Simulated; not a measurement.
A set of related cells and their volume per atom.

Cell A: Li (bcc, Im-3m), 1 atom in the cell, k-point mesh 24×24×24 on the run's own vectors.
```
CELL_PARAMETERS angstrom
     -1.71685     1.71685     1.71685
      1.71685    -1.71685     1.71685
      1.71685     1.71685    -1.71685
ATOMIC_POSITIONS crystal
  Li 0.00000 0.00000 0.00000
```

Cell B: Li (diamond, Fd-3m), 2 atoms in the cell; this is a structure built by hand that this text hasn't matched to a measured one, k-point mesh 16×16×16 on the run's own vectors.
```
Li
1.0
    0.00000     2.95979     2.95979
    2.95979     0.00000     2.95979
    2.95979     2.95979     0.00000
Li
2
Direct
  0.75000   0.75000   0.75000
  0.50000   0.50000   0.50000
```

Computed with an electronic-structure code (plane waves, PAW), the program's default PAW set. Each column's cells are at rest at that level. Cells are local rest points, mostly with their start's symmetry. The meshes named are those of the closing points.

Values (Å³):

| system | PBE | r2SCAN (own geometry) |
|---|---|---|
| A | 20.24 | 21.01 |
| B | 25.93 | 26.18 |

With PBE the value of B exceeds that of A by 5.69 Å³. With r2SCAN (own geometry) the value of B exceeds that of A by 5.17 Å³.

The program is a code for electronic structure.
